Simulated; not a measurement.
Results of PBE (plane waves, PAW) for hcp Tl.

Settings: plane-wave cutoff 520 eV, 24×24×12 k mesh (along the axes of the cell as run), Fermi–Dirac smearing of the program's default width, scalar-relativistic PAW data made under PBE.

Computed at the level's own relaxed cell.

Hill averages of the elastic tensor: K = 26.2 GPa, G = 4.7 GPa. Volume 31.433 Å³/atom, mean atomic mass 204.383 u.

Question: Work out the density, the sound velocities of a polycrystal and the elastic Debye temperature at this level.

Answer: ρ = 1.66054 × 204.383/31.433 = 10.797 g/cm³. v_l = √[(K + 4G/3)/ρ] = 1.734 km/s and v_t = √(G/ρ) = 0.660 km/s. The mean follows from 3/v_m³ = 1/v_l³ + 2/v_t³: v_m = 0.749 km/s. Θ_D = (ħ/k_B) v_m (6π²/V)^(1/3) = 76.38 K Å s/km × 0.749 × 1.2351 Å⁻¹ = 71 K, counting all atoms of the cell.

The program is a first-principles code.
